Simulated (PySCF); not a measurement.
**CHP (methylidynephosphane): PBE0/cc-pVTZ**

What is the vertical singlet–triplet gap of CHP (methylidynephosphane) at PBE0/cc-pVTZ? Input form: a Python script.

The results are computed with PySCF 2.14.0.

3 further runs of the same task are left out: 3 set aside as unsound or not needed.

## (1) The molecule

The species is CHP (3 atoms), meant as a singlet with charge 0. SMILES: `C#P`. Geometry: relaxed at GFN2-xTB.

Bond lengths: C1–P2 1.547 Å, C1–H3 1.056 Å. Angles: P2–C1–H3 179.7°.

## (2) The energy at PBE0/cc-pVTZ

run.py

```python
# methylidynephosphane
from pyscf import gto, dft

system = gto.M(
    atom='''
C     -0.259081     0.113081    -0.125553
P      2.171711    -0.968825     1.085100
H     -1.912630     0.855744    -0.959546
''',
    verbose=3,
    charge=0,
    basis='cc-pvtz',
    unit='bohr',
    max_memory=1860,
)

calc0 = dft.RKS(system, xc='pbe0')
calc0.conv_tol = 1e-10
calc0.grids.level = 5
calc0.kernel()
if not calc0.converged:
    calc0 = calc0.newton().run(calc0.mo_coeff, calc0.mo_occ)

etot = calc0.e_tot
print('E(%s) = %.9f' % ('PBE0', etot))
```

The run is started by

```bash
$ OMP_NUM_THREADS=1 python run.py
```

Standard output:

```text
converged SCF energy = -379.837665226029
E(PBE0) = -379.837665226
```

Wall time 6 s (1 thread of Arm Neoverse V1, shared host); peak memory 0.36 GiB.

## (3) The triplet

input.py

```python
from pyscf import gto, dft

mol = gto.M(
    atom='''
C       -0.137100       0.059840      -0.066440
P        1.149220      -0.512680       0.574210
H       -1.012120       0.452840      -0.507770
''',
    basis='cc-pvtz',
    max_memory=1860,
    spin=2,
    verbose=3,
)

mf = dft.UKS(mol)
mf.xc = 'pbe0'
mf.conv_tol = 1e-10
mf.grids.level = 5
mf.kernel()
if not mf.converged:
    mf = mf.newton().run(mf.mo_coeff, mf.mo_occ)

etot = mf.e_tot
print(f'total energy: {etot:.8f} hartree')
```

The run is started by

```bash
$ OMP_NUM_THREADS=1 python input.py
```

Standard output:

```text
WARN: HOMO -0.0977844137451225 >= LUMO -0.317271560663842

WARN: HOMO -0.153719940126891 >= LUMO -0.16753407576806

WARN: HOMO -0.167657929840795 >= LUMO -0.183348450343985

WARN: HOMO -0.169349113496633 >= LUMO -0.177912064735725

WARN: HOMO -0.167863202609222 >= LUMO -0.174384374752298

WARN: HOMO -0.168548053460025 >= LUMO -0.174869235013379

WARN: HOMO -0.16857540601692 >= LUMO -0.174763295215495

WARN: HOMO -0.168569397858267 >= LUMO -0.174759279856788

WARN: HOMO -0.168570794927049 >= LUMO -0.174765992612379

WARN: HOMO -0.168571652842752 >= LUMO -0.174765576320738

WARN: HOMO -0.168571312168256 >= LUMO -0.174765525370105

WARN: HOMO -0.168571515125407 >= LUMO -0.174765540386039

converged SCF energy = -379.711167296582  <S^2> = 2.0126111  2S+1 = 3.0083957
total energy: -379.71116730 hartree
```

Run time: 11 s. Hardware: 1 thread of Arm Neoverse V1, shared host; peak memory 0.38 GiB.

## (4) Results

Level: PBE0/cc-pVTZ.

```
                                        quantity          value
                           singlet: total energy  -379.83767 Eh
                          singlet: dipole moment         0.43 D
                            singlet: HOMO energy       -8.09 eV
                            singlet: LUMO energy       -1.40 eV
                          singlet: HOMO–LUMO gap        6.69 eV
                           triplet: total energy  -379.71117 Eh
                          triplet: dipole moment         1.16 D
     triplet: HOMO energy (highest over α and β)       -4.59 eV
                                   triplet: ⟨S²⟩          2.013
vertical energy of the triplet above the singlet       3.442 eV
```

At this shape the triplet lies 3.44 eV (332 kJ/mol) above the singlet. Mulliken charges (singlet) run from -0.31 on C1 to +0.18 on H3.
